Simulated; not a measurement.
Species: C5H10Cl (charge 0, doublet). It need not be the lowest isomer of its formula. 
Geometry from a B3LYP-D3(BJ)/def2-TZVP optimisation:
SMILES: CCCC[CH]Cl
```xyz
16

C     -3.3095    -0.6200    -0.0957
C     -1.9682    -0.9846     0.5339
C     -0.7797    -0.3984    -0.2227
C      0.5731    -0.7660     0.4180
C      1.7503    -0.2039    -0.2829
Cl     2.0790     1.4797    -0.1610
H     -3.3741    -0.9866    -1.1229
H     -3.4485     0.4633    -0.1227
H     -4.1426    -1.0490     0.4639
H     -1.8675    -2.0740     0.5782
H     -1.9417    -0.6340     1.5707
H     -0.8667     0.6909    -0.2610
H     -0.7924    -0.7480    -1.2597
H      0.6774    -1.8555     0.4340
H      0.5703    -0.4296     1.4602
H      2.2466    -0.6941    -1.1071
```
Charge 0, spin multiplicity 2.


Property: enthalpy of formation at 298 K (from the atomisation energy, B3LYP-D3(BJ)/def2-TZVP harmonic zero-point and thermal terms from the program, and the atoms' enthalpies of formation in the G2/97 table; no spin-orbit terms, and no core term in the frozen-core levels), in kcal/mol. Valence correlation only, unless marked. Open shells are spin-unrestricted. No spin-orbit coupling. Non-relativistic unless marked X2C. The coupled-cluster limit lacks core correlation, which all-electron functionals hold. Basis-set limits of correlation are two-point, X^-3; Hartree-Fock from the larger set. [CCSD(T)-MP2]/basis is that difference in the basis named.

```csv
level,program,enthalpy of formation at 298 K (kcal/mol),minus last row
HF/6-31G*,unnamed code,362.3,357.7
revPBE/def2-TZVPD,unnamed code,28.4,23.8
r2SCAN-D4/def2-TZVPD,unnamed code + dftd4,-3.9,-8.5
B3LYP-D4/def2-TZVPD,unnamed code + dftd4,3.7,-0.9
PBE0-D4/def2-TZVP,unnamed code + dftd4,-11.0,-15.6
PBE0/def2-TZVP,unnamed code,-4.7,-9.3
BHLYP-D4/def2-TZVPD,unnamed code + dftd4,36.1,31.5
BHLYP/def2-TZVPD,unnamed code,44.3,39.7
r2SCAN0/def2-TZVPD,unnamed code,11.2,6.6
CAM-B3LYP-D4/def2-TZVPD,unnamed code + dftd4,-1.9,-6.5
wB97M-V/def2-TZVPD,unnamed code,1.7,-2.9
B2PLYP-D4/def2-TZVPD,unnamed code + dftd4,18.0,13.4
MP2/STO-3G,unnamed code,-35.9,-40.5
MP2/cc-pV(D+d)Z,unnamed code,89.8,85.2
SCS-MP2/6-31G,unnamed code,205.1,200.5
SCS-MP2/6-31G*,unnamed code,126.1,121.5
SCS-MP2/cc-pV(D+d)Z,unnamed code,99.6,95.0
CCSD/STO-3G,unnamed code,-55.7,-60.3
CCSD(T)/cc-pwCVTZ,unnamed code,36.7,32.1
X2C-CCSD(T)/cc-pVTZ-DK,unnamed code,39.4,34.8
"RI-MP2/CBS(cc-pV(T+d)Z,cc-pV(Q+d)Z)+[CCSD(T)-MP2]/cc-pV(T+d)Z",unnamed code,4.6,0.0
```
